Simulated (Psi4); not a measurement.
# UCCSD/STO-3G (sweep point 1) run of PO (Phosphorus monoxide)

Aim: the vertical ionisation energy of PO (Phosphorus monoxide) at UCCSD/STO-3G (sweep point 1), from 2 runs. 

The results are computed with Psi4 1.11.

7 further runs of the same task are left out: 5 that didn't finish, 2 set aside as unsound or not needed.

**1. The system as given**

PO has 2 atoms, charge 0, and is taken as a doublet. SMILES: `O=[P]`. The coordinates come from a GFN2-xTB relaxation.

Bond lengths: O1–P2 1.455 Å.

**2. The energy at UCCSD/STO-3G (sweep point 1)**

job.in reads:

```
memory 1600 mb

molecule m {
  0 2
  O      0.000000     0.000000     0.000000
  P      0.000000     0.000000     1.455090
  units angstrom
  symmetry c1
}

set basis STO-3G
set reference uhf
set puream true
set scf_type pk
set num_frozen_docc 6
set maxiter 150

energy('ccsd')
print_variables()
```

Command:

```
psi4 job.in job.out -n 1
```

job.out:

```text
[...]
  Running in c1 symmetry.
[...]
  Nuclear repulsion =   43.640781862565198
[...]
  Multiplicity = 2
[...]
  Nalpha       = 12
  Nbeta        = 11
[...]
    Number of basis functions: 14
[...]
   @UHF iter   1:  -410.59035408868698   -9.78195e-01   2.14559e-02 ADIIS/DIIS
[...]
   @UHF iter  17:  -410.67485837386528    5.68434e-14   1.02080e-09 DIIS
[...]
   @S^2 Observed:                7.540390697E-01
[...]
    Orbital Energies [Eh]
    ---------------------
    Alpha Occupied:
       1A    -78.885920     2A    -20.190142     3A     -7.225409
       4A     -5.059282     5A     -5.044708     6A     -5.042527
       7A     -1.268913     8A     -0.635735     9A     -0.487180
      10A     -0.382285    11A     -0.373922    12A     -0.178405
    Alpha Virtual:
      13A      0.231795    14A      0.642664
    Beta Occupied:
       1A    -78.879740     2A    -20.178584     3A     -7.216066
[...]
  @UHF Final Energy:  -410.67485837386528
   => Energetics <=
    Nuclear Repulsion Energy =             43.6407818625651984
    One-Electron Energy =                -659.6677725581355389
    Two-Electron Energy =                 205.3521323217051133
    Total Energy =                       -410.6748583738652769
  UHF NO Occupations:
  HONO-2 :   10  A 1.9994524
  HONO-1 :   11  A 1.9985269
[...]
 Multipole Moments:
 ------------------------------------------------------------------------------------
     Multipole            Electronic (a.u.)      Nuclear  (a.u.)        Total (a.u.)
 ------------------------------------------------------------------------------------
 L = 1.  Multiply by 2.5417464519 to convert [e a0] to [Debye]
 Dipole X            :          0.0000000            0.0000000            0.0000000
 Dipole Y            :         -0.0000000            0.0000000           -0.0000000
 Dipole Z            :          1.0579608           -0.4605270            0.5974338
 Magnitude           :                                                    0.5974338
[...]
      * MP2 total energy                      = -410.790270399569067
[...]
      * CCSD total energy                     = -410.791724707674348
[...]
```

Wall time 3.3 s (1 thread of AMD EPYC 9R45 (Zen 5), shared host); peak memory 0.18 GiB.

**3. The singlet cation, same level**

input.dat reads:

```
memory 1600 MB

molecule {
  1 1
  O      0.000000     0.000000     0.000000
  P      0.000000     0.000000     1.455090
  symmetry c1
}

set {
  puream true
  scf_type pk
  num_frozen_docc 6
}

e, wfn = energy('ccsd/STO-3G', return_wfn=True)
```

Command:

```
psi4 -i input.dat -o output.dat -n 1
```

output.dat:

```text
[...]
  Running in c1 symmetry.
[...]
  Nuclear repulsion =   43.640781862565198
[...]
  Multiplicity = 1
[...]
  Nalpha       = 11
  Nbeta        = 11
[...]
    Number of basis functions: 14
[...]
   @RHF iter   1:  -410.39205461591729   -7.79896e-01   2.57168e-02 ADIIS/DIIS
[...]
   @RHF iter   9:  -410.49801148779267   -1.25056e-12   5.93857e-09 DIIS
[...]
    Orbital Energies [Eh]
    ---------------------
    Doubly Occupied:
       1A    -79.486128     2A    -20.705219     3A     -7.782268
       4A     -5.603671     5A     -5.601900     6A     -5.601900
       7A     -1.678989     8A     -0.998062     9A     -0.780750
      10A     -0.780750    11A     -0.777877
[...]
  @RHF Final Energy:  -410.49801148779267
   => Energetics <=
    Nuclear Repulsion Energy =             43.6407818625651984
    One-Electron Energy =                -648.6825625847776564
    Two-Electron Energy =                 194.5437692344198410
    Total Energy =                       -410.4980114877926098
[...]
 Multipole Moments:
 ------------------------------------------------------------------------------------
     Multipole            Electronic (a.u.)      Nuclear  (a.u.)        Total (a.u.)
 ------------------------------------------------------------------------------------
 L = 1.  Multiply by 2.5417464519 to convert [e a0] to [Debye]
 Dipole X            :          0.0000000            0.0000000            0.0000000
 Dipole Y            :          0.0000000            0.0000000            0.0000000
 Dipole Z            :          1.4148138           -0.4605270            0.9542868
 Magnitude           :                                                    0.9542868
[...]
      * MP2 total energy                      = -410.679566415366196
[...]
      * CCSD total energy                     = -410.658399242954374
[...]
```

Wall time 2.6 s (1 thread of AMD EPYC 9R45 (Zen 5), shared host); peak memory 0.18 GiB.

**4. Summary of results**

Level: UCCSD/STO-3G (sweep point 1), 6 core orbitals frozen.

| quantity | value |
| --- | --- |
| doublet PO: total energy | -410.79172 Eh |
| doublet PO: HOMO energy (Hartree–Fock orbitals) (highest over α and β) | -4.85 eV |
| doublet PO: LUMO energy (Hartree–Fock orbitals) (lowest over α and β) | 6.31 eV |
| doublet PO: correlation energy (6 core orbitals frozen) | -116.9 mEh |
| doublet PO: ⟨S²⟩ of the reference determinant | 0.754 |
| doublet PO: T1 diagnostic | 0.039 |
| singlet cation: total energy | -410.65840 Eh |
| singlet cation: HOMO energy (Hartree–Fock orbitals) | -21.17 eV |
| singlet cation: LUMO energy (Hartree–Fock orbitals) | -4.75 eV |
| singlet cation: HOMO–LUMO gap (Hartree–Fock orbitals) | 16.42 eV |
| singlet cation: correlation energy (6 core orbitals frozen) | -160.4 mEh |
| singlet cation: T1 diagnostic | 0.034 |
| vertical ionisation energy (to the singlet cation) | 3.628 eV |

Removing an electron at fixed nuclei costs 3.63 eV (350 kJ/mol). Only the singlet of the ionised species was computed; a triplet could lie lower. In a minimal basis such a difference can be off by several eV, whatever the method. The T1 diagnostic (singlet cation) of 0.034 is above the customary mark for such species, so a single reference may not serve.
